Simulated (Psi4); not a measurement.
# PBE/def2-SVP (sweep point 5) run of C3H3N (Z-propargylimine)

What is the vertical ionisation energy of C3H3N (Z-propargylimine) at PBE/def2-SVP (sweep point 5)? The job is set up through a Python script.

The results are computed with Psi4 1.11.

4 further runs of the same task are left out: 4 set aside as unsound or not needed.

**1. Starting point**

C3H3N: 7 atoms, total charge 0, spin state singlet. SMILES: `[H]/N=C\C#C`. The coordinates come from a PBE0-D4/def2-TZVP relaxation.

Bond lengths: N2–C3 1.269 Å, C3–C4 1.430 Å, C4–C5 1.202 Å, H1–N2 1.021 Å, C3–H6 1.092 Å, C5–H7 1.065 Å. Angles: N2–C3–C4 126.0°, C3–C4–C5 179.5°, N2–C3–H6 118.1°, C4–C3–H6 115.9°, H1–N2–C3 110.5°, C4–C5–H7 179.6°.

**2. The energy at PBE/def2-SVP (sweep point 5)**

Contents of job.py:

```python
import psi4

psi4.set_memory(1600000000)
psi4.set_num_threads(1)
psi4.core.set_output_file('c3h3n.out', False)

m = psi4.geometry("""
0 1
H      0.042980    -1.921630     0.276790
N      0.571870    -1.414880     0.988450
C      0.520410    -0.165300     0.774280
C     -0.170650     0.476280    -0.301020
C     -0.748370     1.024920    -1.201350
H      1.046470     0.497080     1.464630
H     -1.262700     1.503530    -2.001770
units angstrom
symmetry c1
""")

psi4.set_options({
    'basis': 'def2-SVP',
    'puream': True,
    'scf_type': 'pk',
    'dft_radial_points': 99,
    'dft_spherical_points': 590,
    'd_convergence': 1e-06,
    'e_convergence': 1e-06,
})

result, w = psi4.energy("pbe", molecule=m, return_wfn=True)
print(f'total energy {result:.8f} hartree = {result * 27.211386:.5f} eV')
```

Run with:

```sh
$ python job.py
```

c3h3n.out:

```text
[...]
  Running in c1 symmetry.
[...]
  Nuclear repulsion =   90.646063276904499
[...]
  Multiplicity = 1
[...]
  Nalpha       = 14
  Nbeta        = 14
[...]
    Number of basis functions: 71
[...]
   @RKS iter   1:  -170.11246990603186   -1.85278e-01   1.04595e-02 DIIS/ADIIS
[...]
   @RKS iter  10:  -170.43262884810309   -4.91886e-09   1.58053e-07 DIIS
[...]
    Orbital Energies [Eh]
    ---------------------
    Doubly Occupied:
       1A    -13.994101     2A     -9.961856     3A     -9.919585
       4A     -9.914762     5A     -0.834497     6A     -0.693544
       7A     -0.591909     8A     -0.504920     9A     -0.466628
      10A     -0.401703    11A     -0.339069    12A     -0.270130
      13A     -0.257309    14A     -0.230973
[...]
  @RKS Final Energy:  -170.43262884810309
   => Energetics <=
    Nuclear Repulsion Energy =             90.6460632769044992
    One-Electron Energy =                -408.2456594048553029
    Two-Electron Energy =                 171.1335563799815134
    DFT Exchange-Correlation Energy =     -23.9665891001338096
    Empirical Dispersion Energy =           0.0000000000000000
    VV10 Nonlocal Energy =                  0.0000000000000000
    Total Energy =                       -170.4326288481030929
[...]
 Multipole Moments:
 ------------------------------------------------------------------------------------
     Multipole            Electronic (a.u.)      Nuclear  (a.u.)        Total (a.u.)
 ------------------------------------------------------------------------------------
 L = 1.  Multiply by 2.5417464519 to convert [e a0] to [Debye]
 Dipole X            :         -0.0481778           -0.3256763           -0.3738541
 Dipole Y            :          0.1521058            0.2743082            0.4264140
 Dipole Z            :         -0.0870769           -0.5034779           -0.5905547
 Magnitude           :                                                    0.8187495
[...]
```

The script printed:

```text
total energy -170.43262885 hartree = -4637.70805 eV
```

Wall time 14 s (1 thread of Intel Xeon at 2.70GHz, shared host); peak memory 0.95 GiB.

**3. The doublet cation at the same level**

Contents of calc.py:

```python
import psi4

psi4.set_memory(1600000000)
psi4.set_num_threads(1)
psi4.set_output_file('run.log', False)

geom = psi4.geometry("""
1 2
H      0.042980    -1.921630     0.276790
N      0.571870    -1.414880     0.988450
C      0.520410    -0.165300     0.774280
C     -0.170650     0.476280    -0.301020
C     -0.748370     1.024920    -1.201350
H      1.046470     0.497080     1.464630
H     -1.262700     1.503530    -2.001770
symmetry c1
""")

psi4.set_options({
    'basis': 'def2-SVP',
    'reference': 'uks',
    'puream': True,
    'scf_type': 'pk',
    'dft_radial_points': 99,
    'dft_spherical_points': 590,
    'd_convergence': 1e-06,
    'e_convergence': 1e-06,
    'maxiter': 100,
})

E = psi4.energy("pbe")
print(f'pbe energy: {E:.10f} Eh')
```

Run with:

```sh
$ python calc.py
```

run.log:

```text
[...]
  Running in c1 symmetry.
[...]
  Nuclear repulsion =   90.646063276904499
[...]
  Multiplicity = 2
[...]
  Nalpha       = 14
  Nbeta        = 13
[...]
    Number of basis functions: 71
[...]
   @UKS iter   1:  -169.84403819291796    8.31539e-02   8.08947e-03 ADIIS/DIIS
[...]
   @UKS iter  15:  -170.06279584296576   -5.01024e-09   3.33876e-07 DIIS
[...]
   @S^2 Observed:                7.557918506E-01
[...]
    Orbital Energies [Eh]
    ---------------------
    Alpha Occupied:
       1A    -14.332623     2A    -10.240799     3A    -10.193025
       4A    -10.187023     5A     -1.136649     6A     -0.964018
       7A     -0.862319     8A     -0.781101     9A     -0.714652
      10A     -0.683440    11A     -0.612815    12A     -0.570309
      13A     -0.532010    14A     -0.522838
    Alpha Virtual:
      15A     -0.354937    16A     -0.265901    17A     -0.186294
      18A     -0.163968    19A     -0.123676    20A     -0.108914
      21A     -0.025632    22A      0.011290    23A      0.036668
      24A      0.084680    25A      0.184815    26A      0.198657
[...]
  @UKS Final Energy:  -170.06279584296576
   => Energetics <=
    Nuclear Repulsion Energy =             90.6460632769044992
    One-Electron Energy =                -400.5292177113631169
    Two-Electron Energy =                 163.4384995360617268
    DFT Exchange-Correlation Energy =     -23.6181409445688750
    Empirical Dispersion Energy =           0.0000000000000000
    VV10 Nonlocal Energy =                  0.0000000000000000
    Total Energy =                       -170.0627958429657554
[...]
 Multipole Moments:
 ------------------------------------------------------------------------------------
     Multipole            Electronic (a.u.)      Nuclear  (a.u.)        Total (a.u.)
 ------------------------------------------------------------------------------------
 L = 1.  Multiply by 2.5417464519 to convert [e a0] to [Debye]
 Dipole X            :          0.0393435           -0.3256763           -0.2863328
 Dipole Y            :         -0.2105256            0.2743082            0.0637826
 Dipole Z            :          0.0805223           -0.5034779           -0.4229556
 Magnitude           :                                                    0.5147291
[...]
```

On the terminal:

```text
pbe energy: -170.0627958430 Eh
```

It took 26 s on 1 thread of Intel Xeon at 2.70GHz, shared host; peak memory 0.95 GiB.

**4. Summary of results**

At PBE/def2-SVP (sweep point 5):

```
                                          quantity          value
                       singlet C3H3N: total energy  -170.43263 Eh
                      singlet C3H3N: dipole moment         2.08 D
                        singlet C3H3N: HOMO energy       -6.29 eV
                        singlet C3H3N: LUMO energy       -2.35 eV
                      singlet C3H3N: HOMO–LUMO gap        3.93 eV
                      doublet cation: total energy  -170.06280 Eh
doublet cation: HOMO energy (highest over α and β)      -14.01 eV
 doublet cation: LUMO energy (lowest over α and β)      -13.66 eV
                              doublet cation: ⟨S²⟩          0.756
vertical ionisation energy (to the doublet cation)      10.064 eV
```

**Reading.** Removing an electron at fixed nuclei costs 10.06 eV (971 kJ/mol). The negative HOMO energy of the first species, 6.29 eV, lies 3.78 eV below that difference.
